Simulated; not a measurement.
Species: gallium atom, Ga (charge 0, doublet).

Basis-set convergence of Hartree-Fock and CCSD correlation energies (hartree) with the program. Valence correlation only, unless marked. UHF or UKS for open shells. Spin-orbit coupling is left out. Frozen are the shells of the preceding noble gas and the d and f shells that filled before the atom's block. No relativistic terms.

```json
[
 {"basis": "cc-pVDZ", "functions": "27", "E(HF)": "-1923.19220", "E(corr, CCSD)": "-0.04357"},
 {"basis": "cc-pVTZ", "functions": "43", "E(HF)": "-1923.26189", "E(corr, CCSD)": "-0.04653"},
 {"basis": "cc-pVQZ", "functions": "68", "E(HF)": "-1923.26422", "E(corr, CCSD)": "-0.04825"},
 {"basis": "cc-pV5Z", "functions": "104", "E(HF)": "-1923.26444", "E(corr, CCSD)": "-0.04862"}
]
```

Extrapolating the two largest sets (X = 4 and 5) as X^-3: E(corr) = (125·(-0.04862) - 64·(-0.04825))/61 = -0.0490 Eh, an estimate of the basis-set limit. The largest set recovers 99.2 % of it, the smallest 88.9 %.
